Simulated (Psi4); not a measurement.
**MP3/aug-cc-pVDZ run of CH4OSi (SMILES CO[SiH])**

Aim: the vertical electron affinity of CH4OSi at MP3/aug-cc-pVDZ, from 2 runs. 

The results are computed with Psi4 1.11.

3 further runs of the same task are left out: 3 set aside as unsound or not needed. Runs told in other sessions of the task aren't counted.

## (1) The molecule

CH4OSi: 7 atoms, total charge 0, spin state singlet. As SMILES, `CO[SiH]`. The coordinates come from a PBE0-D4/def2-TZVP relaxation. This is one conformer, not always the lowest.

Bond lengths: C1–O2 1.410 Å, O2–Si3 1.639 Å, C1–H4 1.092 Å, C1–H5 1.095 Å, C1–H6 1.092 Å, Si3–H7 1.552 Å. Angles: C1–O2–Si3 130.6°, O2–C1–H4 109.2°, O2–C1–H5 110.9°, O2–C1–H6 109.2°, O2–Si3–H7 97.1°, H4–C1–H5 109.5°, H4–C1–H6 108.5°, H5–C1–H6 109.5°.

## (2) A single-point energy at MP3/aug-cc-pVDZ

Contents of job.json:

```json
{
  "schema_name": "qcschema_input",
  "schema_version": 1,
  "molecule": {
    "schema_name": "qcschema_molecule",
    "schema_version": 2,
    "symbols": ["C", "O", "Si", "H", "H", "H", "H"],
    "geometry": [-0.96829567, 0.91746203, -0.63967229, -0.83752662, -0.84376271, 1.35606747, 1.50592275, -2.62161705, 2.32417416, -2.44984095, 0.34166248, -1.9568114, 0.83866045, 1.03462505, -1.64160508, -1.45376631, 2.77317309, 0.12358809, 3.4803086, -1.73023324, 0.34789858],
    "molecular_charge": 0,
    "molecular_multiplicity": 1,
    "fix_symmetry": "c1"
  },
  "driver": "energy",
  "model": {
    "method": "mp3",
    "basis": "aug-cc-pVDZ"
  },
  "keywords": {
    "puream": true,
    "e_convergence": 1e-09,
    "d_convergence": 1e-08,
    "scf_type": "pk",
    "num_frozen_docc": 7,
    "mp_type": "conv"
  }
}
```

Started as:

```bash
$ psi4 --qcschema job.json -n 1 --memory 2200MB
```

stdout:

```text
[...]
  Running in c1 symmetry.
[...]
  Nuclear repulsion =  101.069904561138330
[...]
  Multiplicity = 1
[...]
  Nalpha       = 16
  Nbeta        = 16
[...]
    Number of basis functions: 109
[...]
   @RHF iter   1:  -403.88573310312279   -7.59803e-01   3.81976e-03 DIIS/ADIIS
[...]
   @RHF iter  10:  -403.97842955270073   -3.92788e-11   9.85213e-09 DIIS
[...]
    Orbital Energies [Eh]
    ---------------------
    Doubly Occupied:
       1A    -68.817235     2A    -20.578059     3A    -11.291499
       4A     -6.157557     5A     -4.260558     6A     -4.260457
       7A     -4.257852     8A     -1.369016     9A     -0.943325
      10A     -0.717008    11A     -0.636798    12A     -0.634956
      13A     -0.553235    14A     -0.476401    15A     -0.471364
      16A     -0.330998
[...]
  @RHF Final Energy:  -403.97842955270073
   => Energetics <=
    Nuclear Repulsion Energy =            101.0699045611383298
    One-Electron Energy =                -758.5840306266727566
    Two-Electron Energy =                 253.5356965128337379
    Total Energy =                       -403.9784295527007316
[...]
 Multipole Moments:
 ------------------------------------------------------------------------------------
     Multipole            Electronic (a.u.)      Nuclear  (a.u.)        Total (a.u.)
 ------------------------------------------------------------------------------------
 L = 1.  Multiply by 2.5417464519 to convert [e a0] to [Debye]
 Dipole X            :          0.4145228           -0.3626770            0.0518458
 Dipole Y            :         -3.1768076            3.6121422            0.4353345
 Dipole Z            :          3.5152365           -4.0483827           -0.5331463
 Magnitude           :                                                    0.6902529
[...]
	SCS-MP2 Total Energy (a.u.)        :  -404.41566559717972
	SOS-MP2 Total Energy (a.u.)        :  -404.41562110656639
[...]
	SOS-PI-MP2 Total Energy (a.u.)     :  -404.44925122609447
[...]
	MP2 Total Energy (a.u.)            :  -404.41575457840634
[...]
	SCS-MP3 Total Energy (a.u.)        :  -404.42227803275648
[...]
	MP3 Total Energy (a.u.)            :  -404.44220432071336
[...]
```

The result, in JSON:

```text
{
 "driver": "energy",
 "model": {
  "method": "mp3",
  "basis": "aug-cc-pVDZ"
 },
 "success": true,
 "return_result": -404.44220432071336,
 "properties": {
  "calcinfo_nbasis": 109,
  "calcinfo_nmo": 109,
  "calcinfo_nalpha": 16,
  "calcinfo_nbeta": 16,
  "calcinfo_natom": 7,
  "nuclear_repulsion_energy": 101.06990456113833,
  "return_energy": -404.44220432071336,
  "scf_one_electron_energy": -758.5840306266728,
  "scf_two_electron_energy": 253.53569651283374,
  "scf_dipole_moment": [0.05184575670890457, 0.4353345214251707, -0.5331462536883107],
  "scf_total_energy": -403.97842955270073,
  "scf_iterations": 10,
  "mp2_same_spin_correlation_energy": -0.10102383042434428,
  "mp2_opposite_spin_correlation_energy": -0.3363011952812615,
  "mp2_singles_energy": 0.0,
  "mp2_doubles_energy": -0.4373250257056058,
  "mp2_correlation_energy": -0.4373250257056043,
  "mp2_total_energy": -404.41575457840634
 }
}
```

Wall time 22 s (1 thread of AMD EPYC 7R43 (Zen 3), shared host); peak memory 1.3 GiB.

## (3) The doublet anion at the same level

Contents of ch4osi.xyz:

```xyz
7
CH4OSi
C     -0.512400     0.485500    -0.338500
O     -0.443200    -0.446500     0.717600
Si     0.796900    -1.387300     1.229900
H     -1.296400     0.180800    -1.035500
H      0.443800     0.547500    -0.868700
H     -0.769300     1.467500     0.065400
H      1.841700    -0.915600     0.184100
```

Contents of run_ase.py:

```python
import numpy as np
from ase.calculators.psi4 import Psi4
from ase.io import read

a = read('ch4osi.xyz')
calc = Psi4(atoms=a, method='mp3', basis='aug-cc-pVDZ', memory='2200MB', num_threads=1, charge=-1, multiplicity=2, label='psi4-calc', reference='uhf')
calc.psi4.set_options({'puream': True, 'e_convergence': 1e-09, 'd_convergence': 1e-08, 'scf_type': 'pk', 'num_frozen_docc': 7, 'maxiter': 100, 'mp_type': 'conv'})
a.calc = calc

print(f'energy: {a.get_potential_energy():.6f} eV')
```

Started as:

```bash
$ python run_ase.py
```

psi4-calc.dat:

```text
[...]
  Running in c1 symmetry.
[...]
  Nuclear repulsion =  101.069904478392957
[...]
  Multiplicity = 2
[...]
  Nalpha       = 17
  Nbeta        = 16
[...]
    Number of basis functions: 109
[...]
   @UHF iter   1:  -403.82716335118175   -7.01233e-01   4.40672e-03 ADIIS/DIIS
[...]
   @UHF iter  17:  -403.96935492428270   -2.40448e-11   7.24161e-09 DIIS
[...]
   @S^2 Observed:                7.736261486E-01
[...]
    Orbital Energies [Eh]
    ---------------------
    Alpha Occupied:
       1A    -68.576315     2A    -20.373093     3A    -11.133404
       4A     -5.917903     5A     -4.026065     6A     -4.021905
       7A     -4.018792     8A     -1.177100     9A     -0.775554
      10A     -0.530543    11A     -0.472549    12A     -0.459474
      13A     -0.364178    14A     -0.304767    15A     -0.286201
      16A     -0.123648    17A     -0.013189
    Alpha Virtual:
      18A      0.132269    19A      0.153578    20A      0.161645
      21A      0.172191    22A      0.188931    23A      0.210005
      24A      0.225150    25A      0.242380    26A      0.252802
[...]
  @UHF Final Energy:  -403.96935492428270
   => Energetics <=
    Nuclear Repulsion Energy =            101.0699044783929565
    One-Electron Energy =                -765.0614360683641735
    Two-Electron Energy =                 260.0221766656885620
    Total Energy =                       -403.9693549242826975
  UHF NO Occupations:
  HONO-2 :   15  A 1.9995899
  HONO-1 :   16  A 1.9888166
  HONO-0 :   17  A 1.0000000
  LUNO+0 :   18  A 0.0111834
  LUNO+1 :   19  A 0.0004101
[...]
 Multipole Moments:
 ------------------------------------------------------------------------------------
     Multipole            Electronic (a.u.)      Nuclear  (a.u.)        Total (a.u.)
 ------------------------------------------------------------------------------------
 L = 1.  Multiply by 2.5417464519 to convert [e a0] to [Debye]
 Dipole X            :         -0.8955646           -0.3626770           -1.2582416
 Dipole Y            :         -1.9387667            3.6121422            1.6733754
 Dipole Z            :          2.6881222           -4.0483827           -1.3602606
 Magnitude           :                                                    2.4967311
[...]
	SCS-MP2 Total Energy (a.u.)        :  -404.41385463802135
	SOS-MP2 Total Energy (a.u.)        :  -404.41210817439827
[...]
	SOS-PI-MP2 Total Energy (a.u.)     :  -404.44616611671489
[...]
	MP2 Total Energy (a.u.)            :  -404.41734756526751
[...]
	SCS-MP3 Total Energy (a.u.)        :  -404.42077609863139
[...]
	MP3 Total Energy (a.u.)            :  -404.44503340770774
[...]
```

Standard output:

```text
energy: -11005.509930 eV
```

Run time: 41 s. Hardware: 1 thread of AMD EPYC 7R43 (Zen 3), shared host; peak memory 1.3 GiB.

## (4) Results

Level: MP3/aug-cc-pVDZ, 7 core orbitals frozen.

| quantity | value |
| --- | --- |
| singlet CH4OSi: total energy | -404.44220 Eh |
| singlet CH4OSi: HOMO energy (Hartree–Fock orbitals) | -9.01 eV |
| singlet CH4OSi: LUMO energy (Hartree–Fock orbitals) | 0.65 eV |
| singlet CH4OSi: HOMO–LUMO gap (Hartree–Fock orbitals) | 9.66 eV |
| singlet CH4OSi: correlation energy (7 core orbitals frozen) | -463.8 mEh |
| doublet anion: total energy | -404.44503 Eh |
| doublet anion: HOMO energy (Hartree–Fock orbitals) (highest over α and β) | -0.36 eV |
| doublet anion: LUMO energy (Hartree–Fock orbitals) (lowest over α and β) | 3.60 eV |
| doublet anion: correlation energy (7 core orbitals frozen) | -475.7 mEh |
| doublet anion: ⟨S²⟩ of the reference determinant | 0.774 |
| vertical electron affinity (to the doublet anion) | 0.077 eV |

**Reading.** At fixed nuclei the extra electron is bound by 0.08 eV (1.8 kcal/mol).
